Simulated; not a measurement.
The input, for the program:

```yaml
crystal:
  periodic: [false, false, false]
  atoms:
    - {symbol: B, position_ang: [0.000000, -0.240400, 2.625577]}
    - {symbol: Al, position_ang: [0.000000, 0.167668, -0.947970]}
    - {symbol: H, position_ang: [0.000000, -1.909814, -2.785309]}
basis:
  gaussian: {orbitals: 6-31G}
magnetization: {spin_polarized: true, initial_magnetization: 1}
correlation: {method: ccsdt_q, electrons: valence, diis_vectors: 1}
accuracy: high
```

```sh
$ dft run in.yaml --threads 1 --pin off --events-out ev --progress --plain --max-ram 2393MiB
```

The program prints:

```
511 factors; integrals over basis functions are off by at most 3.2e-9 eV
mean field evaluation 1: about -7258.9839 eV, gradient 9.5e0 eV
mean field evaluation 2: about -7258.9847 eV, gradient 9.5e0 eV
mean field evaluation 4: about -7261.7973 eV, gradient 2.3e0 eV
mean field evaluation 8: about -7262.0902 eV, gradient 4.5e-1 eV
mean field evaluation 16: about -7262.4141 eV, gradient 5.5e-3 eV
mean field evaluation 32: about -7262.4130 eV, gradient 1.7e-1 eV
mean field evaluation 64: about -7262.0623 eV, gradient 7.0e-2 eV
mean field evaluation 96: about -7262.3139 eV, gradient 2.1e0 eV
mean field evaluation 128: about -7262.3094 eV, gradient 2.0e0 eV
mean field evaluation 160: about -7262.0488 eV, gradient 1.3e-3 eV
...
cycle 290  -2.73976800 eV  change   -1.2e-7 eV  update   2.0e-5
cycle 291  -2.73976814 eV  change   -1.4e-7 eV  update   1.7e-5
cycle 292  -2.73976833 eV  change   -1.9e-7 eV  update   1.5e-5
cycle 293  -2.73976854 eV  change   -2.1e-7 eV  update   1.6e-5
cycle 294  -2.73976866 eV  change   -1.2e-7 eV  update   1.9e-5
cycle 295  -2.73976878 eV  change   -1.3e-7 eV  update   1.6e-5
cycle 296  -2.73976896 eV  change   -1.7e-7 eV  update   1.4e-5
cycle 297  -2.73976916 eV  change   -2.0e-7 eV  update   1.5e-5
cycle 298  -2.73976928 eV  change   -1.2e-7 eV  update   1.8e-5
cycle 299  -2.73976939 eV  change   -1.2e-7 eV  update   1.5e-5
Error: not converged in 300 cycles: update norm 1.274e-5, energy change -1.626e-7 eV
```

The run gave no result to rely on (not converged).

Ran on 1 thread of Arm Neoverse V1, shared host: 20 s wall, 0.14 GiB peak host memory.
